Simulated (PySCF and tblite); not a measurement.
The numbers below are computed, except where a source is named.
**Dynamics report: rotation**

System: C4H6O, numbered as in [CH2:1]=[CH:2][C:3]([CH3:4])=[O:5].

Motion: rotation about the C2–C3 bond (torsion C1–C2–C3–C4 from 180° to 359°, rising). Level: PBE0/pcSseg-1 + D3(BJ) on GFN2-xTB stationary points, with GFN2-xTB thermal terms. Rate constants are transition-state-theory values, counting equivalent paths, without tunnelling. Programs: tblite and PySCF.

```csv
point,symmetry,E(GFN2) kcal/mol,E(DFT) kcal/mol,ZPE change kcal/mol,lowest mode cm⁻¹,dipole D
start,Cs,0.0,0.0,0.00,76,2.83
saddle,C1,3.4,6.1,-0.38,102i,2.92
end,Cs,0.7,0.0,0.14,72,3.29
```

```
Electronic barrier                                      : 6.1 kcal/mol
Barrier with zero-point energy                          : 5.7 kcal/mol
ΔH‡ (298 K)                                             : 5.3 kcal/mol
ΔS‡ (298 K, symmetry apart)                             : -2.4 cal/(mol K)
Paths                                                   : 2 equivalent paths
End point                                               : a different minimum
Mean lifetime of the start against this motion at 298 K : 2.2 ns
Cost                                                    : 54 s on 1 thread of Intel Xeon Platinum 8488C, shared host (rough), peak memory 0.54 GiB, launched as `OMP_NUM_THREADS=1 python ens_run.py task.json out`
```

```tsv
T/K	ΔG‡ kcal/mol	k s⁻¹	ΔG kcal/mol	k back s⁻¹
150	5.8	2.1×10⁴	0.2	3.9×10⁴
200	5.9	3.1×10⁶	0.2	5.2×10⁶
250	6.0	6.4×10⁷	0.2	1×10⁸
298	6.0	4.6×10⁸	0.2	7×10⁸
350	6.2	2.1×10⁹	0.3	3.1×10⁹
400	6.3	6.4×10⁹	0.3	9.2×10⁹
500	6.5	3×10¹⁰	0.3	4.2×10¹⁰
```

ΔG and ΔG‡ leave out symmetry numbers and mirror images; rates count paths: 2 out, 2 back.
